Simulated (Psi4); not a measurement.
**UBLYP/aug-cc-pVDZ run of CH3OSi (SMILES O=C[SiH2])**

Aim: the vertical electron affinity of CH3OSi at UBLYP/aug-cc-pVDZ, from 2 runs. 

Program for the calculation: Psi4 1.11.

1 further run of the same task is left out (set aside as unsound or not needed).

## Step 1: Starting point

The species is CH3OSi (6 atoms), meant as a doublet with charge 0. As SMILES, `O=C[SiH2]`. The shape is that of a GFN2-xTB optimisation.

Bond lengths: O1–C2 1.230 Å, C2–Si3 1.846 Å, C2–H4 1.110 Å, Si3–H5 1.452 Å, Si3–H6 1.448 Å. Angles: O1–C2–Si3 124.1°, O1–C2–H4 119.3°, Si3–C2–H4 116.7°, C2–Si3–H5 118.9°, C2–Si3–H6 122.6°, H5–Si3–H6 118.6°.

## Step 2: Energy and forces at UBLYP/aug-cc-pVDZ

Contents of ch3osi.dat:

```
memory 1600 MB

molecule {
  0 2
  O     -0.405500    -1.673820     0.915670
  C     -0.242670    -0.939410    -0.057320
  Si     0.219510     0.844060     0.059210
  H     -0.377500    -1.353030    -1.078150
  H      0.382310     1.607150    -1.165410
  H      0.423850     1.515060     1.325990
  symmetry c1
  no_reorient
  no_com
}

set basis aug-cc-pVDZ
set reference uks
set puream true
set e_convergence 1e-09
set d_convergence 1e-08
set scf_type pk
set dft_radial_points 99
set dft_spherical_points 590
set maxiter 200

energy_value, wavefunction = gradient("blyp", return_wfn=True)
print_variables()
```

On the command line:

```console
$ psi4 -n 1 ch3osi.dat ch3osi.out
```

ch3osi.out:

```text
[...]
  Running in c1 symmetry.
[...]
  Nuclear repulsion =   89.590700312487598
[...]
  Multiplicity = 2
[...]
  Nalpha       = 16
  Nbeta        = 15
[...]
    Number of basis functions: 100
[...]
   @UKS iter   1:  -404.10284670311614   -5.32476e-02   8.56478e-03 ADIIS/DIIS
[...]
   @UKS iter  15:  -404.53048262011976   -1.64846e-12   2.88476e-09 DIIS
[...]
   @S^2 Observed:                7.546306401E-01
[...]
    Orbital Energies [Eh]
    ---------------------
    Alpha Occupied:
       1A    -65.523170     2A    -18.809014     3A    -10.008304
       4A     -5.092883     5A     -3.515989     6A     -3.510219
       7A     -3.509882     8A     -0.956235     9A     -0.578002
      10A     -0.483997    11A     -0.406011    12A     -0.374118
      13A     -0.357867    14A     -0.344413    15A     -0.210617
      16A     -0.189706
    Alpha Virtual:
      17A     -0.072405    18A     -0.031554    19A     -0.018439
      20A     -0.002607    21A      0.011176    22A      0.014458
      23A      0.023204    24A      0.027399    25A      0.051826
[...]
  @UKS Final Energy:  -404.53048262011976
   => Energetics <=
    Nuclear Repulsion Energy =             89.5907003124875985
    One-Electron Energy =                -735.0454668060610857
    Two-Electron Energy =                 276.8546510341293470
    DFT Exchange-Correlation Energy =     -35.9303671606755941
    Empirical Dispersion Energy =           0.0000000000000000
    VV10 Nonlocal Energy =                  0.0000000000000000
    Total Energy =                       -404.5304826201197557
[...]
 Multipole Moments:
 ------------------------------------------------------------------------------------
     Multipole            Electronic (a.u.)      Nuclear  (a.u.)        Total (a.u.)
 ------------------------------------------------------------------------------------
 L = 1.  Multiply by 2.5417464519 to convert [e a0] to [Debye]
 Dipole X            :          2.4756534           -2.2643076            0.2113458
 Dipole Y            :         11.1686021          -10.2819998            0.8866023
 Dipole Z            :        -13.6389091           13.0255231           -0.6133859
 Magnitude           :                                                    1.0986232
[...]
  -Total Gradient:
     Atom            X                  Y                   Z
    ------   -----------------  -----------------  -----------------
       1        0.002376087447     0.011054889001    -0.016814541467
       2        0.000736356665     0.002063076812     0.005144059120
       3        0.000235363600     0.000931225839     0.002225754590
       4        0.000797043121     0.002064936008     0.010995043597
       5       -0.001968858463    -0.009139189105     0.013494261524
       6       -0.002174529966    -0.006970388814    -0.015034895342
[...]
```

It took 31 s on 1 thread of Intel Xeon 6975P-C (Granite Rapids), shared host; peak memory 0.8 GiB.

## Step 3: The singlet anion

Contents of job.py:

```python
import psi4

psi4.set_memory('1600 MB')
psi4.set_num_threads(1)
psi4.set_output_file('run.log', False)

m = psi4.geometry("""
-1 1
O     -0.405500    -1.673820     0.915670
C     -0.242670    -0.939410    -0.057320
Si     0.219510     0.844060     0.059210
H     -0.377500    -1.353030    -1.078150
H      0.382310     1.607150    -1.165410
H      0.423850     1.515060     1.325990
symmetry c1
no_reorient
no_com
""")

psi4.set_options({
    'basis': 'aug-cc-pVDZ',
    'puream': True,
    'e_convergence': 1e-09,
    'd_convergence': 1e-08,
    'scf_type': 'pk',
    'dft_radial_points': 99,
    'dft_spherical_points': 590,
})

result, w = psi4.gradient('blyp', molecule=m, return_wfn=True)
psi4.oeprop(w, 'WIBERG_LOWDIN_INDICES', 'MAYER_INDICES', 'MULLIKEN_CHARGES')
print('gradient / Eh bohr^-1')
print(result.np.round(6))
print(f'energy = {w.energy():.10f} Eh')
```

On the command line:

```console
$ python job.py
```

run.log, cut to the lines that bear on the results:

```text
[...]
  Running in c1 symmetry.
[...]
  Nuclear repulsion =   89.590700312487598
[...]
  Multiplicity = 1
[...]
  Nalpha       = 16
  Nbeta        = 16
[...]
    Number of basis functions: 100
[...]
   @RKS iter   1:  -403.73277026502785    3.16829e-01   1.19269e-02 DIIS/ADIIS
[...]
   @RKS iter  14:  -404.58187770176346   -6.25278e-13   1.72788e-09 DIIS
[...]
  @RKS Final Energy:  -404.58187770176346
   => Energetics <=
    Nuclear Repulsion Energy =             89.5907003124875985
    One-Electron Energy =                -741.9635738119372945
    Two-Electron Energy =                 283.9227714669829084
    DFT Exchange-Correlation Energy =     -36.1317756692966441
    Empirical Dispersion Energy =           0.0000000000000000
    VV10 Nonlocal Energy =                  0.0000000000000000
    Total Energy =                       -404.5818777017634602
[...]
 Multipole Moments:
 ------------------------------------------------------------------------------------
     Multipole            Electronic (a.u.)      Nuclear  (a.u.)        Total (a.u.)
 ------------------------------------------------------------------------------------
 L = 1.  Multiply by 2.5417464519 to convert [e a0] to [Debye]
 Dipole X            :          2.2971090           -2.2643076            0.0328014
 Dipole Y            :         10.4915728          -10.2819998            0.2095729
 Dipole Z            :        -13.7059980           13.0255231           -0.6804749
 Magnitude           :                                                    0.7127712
[...]
  -Total Gradient:
     Atom            X                  Y                   Z
    ------   -----------------  -----------------  -----------------
       1        0.008958759319     0.038964077397    -0.038787961672
       2       -0.008859070809    -0.036314786807     0.014143556403
       3        0.003858624410     0.014459251993     0.009551611473
       4        0.001253538799     0.003313887847     0.016466296878
       5       -0.002519539501    -0.011575344730     0.015585969131
       6       -0.002690865277    -0.008842587174    -0.016949853875
[...]
  Mulliken Charges: (a.u.)
   Center  Symbol    Alpha    Beta     Spin     Total
       1     O     4.25307  4.25307  0.00000 -0.50615
       2     C     2.70712  2.70712  0.00000  0.58577
       3    SI     7.68109  7.68109  0.00000 -1.36217
[...]
```

Standard output:

```text
gradient / Eh bohr^-1
[[ 0.008959  0.038964 -0.038788]
 [-0.008859 -0.036315  0.014144]
 [ 0.003859  0.014459  0.009552]
 [ 0.001254  0.003314  0.016466]
 [-0.00252  -0.011575  0.015586]
 [-0.002691 -0.008843 -0.01695 ]]
energy = -404.5818777018 Eh
```

It took 23 s on 1 thread of Intel Xeon 6975P-C (Granite Rapids), shared host; peak memory 0.8 GiB.

## Step 4: Outcome

At UBLYP/aug-cc-pVDZ:

```
                                                            quantity          value
                                        doublet CH3OSi: total energy  -404.53048 Eh
                                       doublet CH3OSi: dipole moment         2.79 D
                  doublet CH3OSi: HOMO energy (highest over α and β)       -5.16 eV
                   doublet CH3OSi: LUMO energy (lowest over α and β)       -4.13 eV
                                                doublet CH3OSi: ⟨S²⟩          0.755
                            doublet CH3OSi: largest force on an atom     1.042 eV/Å
                                         singlet anion: total energy  -404.58188 Eh
                                          singlet anion: HOMO energy        1.18 eV
                                          singlet anion: LUMO energy        2.93 eV
singlet anion: HOMO–LUMO gap (to an unbound level, set by the basis)        1.75 eV
                             singlet anion: largest force on an atom     2.864 eV/Å
                   vertical electron affinity (to the singlet anion)       1.399 eV
```

At fixed nuclei the extra electron is bound by 1.40 eV (135 kJ/mol). The largest force (doublet CH3OSi) is 1.04 eV/Å: the shape isn't a stationary point for this species at this level. Mulliken charges (singlet anion) run from -1.36 on Si3 to +0.59 on C2; in a basis this large or diffuse they mean little. The HOMO (singlet anion) lies at positive energy, 1.18 eV, as semi-local functionals often give for anions; only total energies tell whether the electron is bound.
